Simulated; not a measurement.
Input file for the program: R-CAM-B3LYP/def2-TZVPPD on Si2H6 (SMILES [SiH3][SiH3]). Files ending in .json are basis or fitting sets from the Basis Set Exchange.

Input:
```yaml
crystal:
  periodic: [false, false, false]
  atoms:
    - {symbol: Si, position_ang: [-0.84950661, -1.02473191, 3.76169367]}
    - {symbol: Si, position_ang: [0.31241015, 0.88732455, 4.47503948]}
    - {symbol: H, position_ang: [-1.91607668, -0.67536919, 2.79001050]}
    - {symbol: H, position_ang: [-1.50050644, -1.71894224, 4.90288408]}
    - {symbol: H, position_ang: [0.06365697, -1.99955479, 3.11388607]}
    - {symbol: H, position_ang: [-0.23680540, 2.10520185, 3.83691147]}
    - {symbol: H, position_ang: [1.75617005, 0.77018337, 4.16869814]}
    - {symbol: H, position_ang: [0.17002775, 1.04065008, 5.94682186]}
basis:
  gaussian:
    orbitals: def2-TZVPPD.json
hamiltonian:
  xc: {name: CAM-B3LYP}
scf: {lower_state_search: off}
```

It printed:

```
Functional definition: CAM-B3LYP
[...]
these checks for a lower state are left out or cut short: stability, starts, cluster_reference, orbital_swaps, neighbouring_geometries, increment
integrals: 0.13 GiB planned
984 factors; their error is unknown
integrals: 0.16 GiB planned
318 factors; integrals over basis functions are off by at most 2.4e-5 eV
mean field: 1.05 GiB planned
mean field evaluation 1: about -15853.0044 eV, gradient 8.7e0 eV
mean field evaluation 2: about -15853.2601 eV, gradient 2.5e0 eV
mean field evaluation 4: about -15853.2764 eV, gradient 1.6e-1 eV
mean field evaluation 8: about -15853.2896 eV, gradient 3.8e-2 eV
mean field -15853.28959242 eV, -582.5976467757 hartree, gradient 5.1e-6 eV, S^2 0.000000; 0 other end points of the search recorded, 0 dependent functions left out
reference -15853.28972507 eV, -582.5976516507 hartree; 17, 17 occupied and 181, 181 virtual orbitals, 984 factors
Total energy: -15853.28972507 eV, -582.5976516507 hartree
Checks for a lower state left out: stability, starts, cluster_reference, orbital_swaps, neighbouring_geometries, increment
```

The run converged.

Cost: roughly 6 core-seconds.
